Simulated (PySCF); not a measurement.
SMILES CCCCCC (GFN2-xTB optimised geometry):

```
20

C      1.522    -1.859    -1.170
C      1.767    -1.024     0.082
C      1.159     0.376     0.000
C     -0.368     0.376     0.000
C     -0.937     1.793     0.000
C     -2.460     1.794    -0.005
H      0.462    -2.063    -1.303
H      2.042    -2.812    -1.096
H      1.886    -1.337    -2.052
H      1.358    -1.545     0.951
H      2.845    -0.927     0.233
H      1.520     0.872    -0.904
H      1.508     0.959     0.856
H     -0.728    -0.156     0.884
H     -0.738    -0.151    -0.881
H     -0.577     2.328     0.883
H     -0.571     2.327    -0.880
H     -2.839     1.280    -0.886
H     -2.845     1.287     0.877
H     -2.844     2.812    -0.010
```

Method: B3LYP/def2-SVP run with PySCF.

Problem. What are the frontier orbital energies and the dipole moment?

Solution. HOMO-2 -8.80 eV, HOMO-1 -8.65 eV, HOMO -8.35 eV, LUMO 1.54 eV, LUMO+1 1.92 eV; dipole moment 0.05 D.

Meta-Löwdin charges at B3LYP/def2-SVP: C1 -0.28, C2 -0.15, C3 -0.15, C4 -0.16, C5 -0.15, C6 -0.28, H7 0.09, H8 0.09, H9 0.09, H10 0.08, H11 0.08, H12 0.08, H13 0.08, H14 0.08, H15 0.08, H16 0.08, H17 0.08, H18 0.09, H19 0.09, H20 0.09.
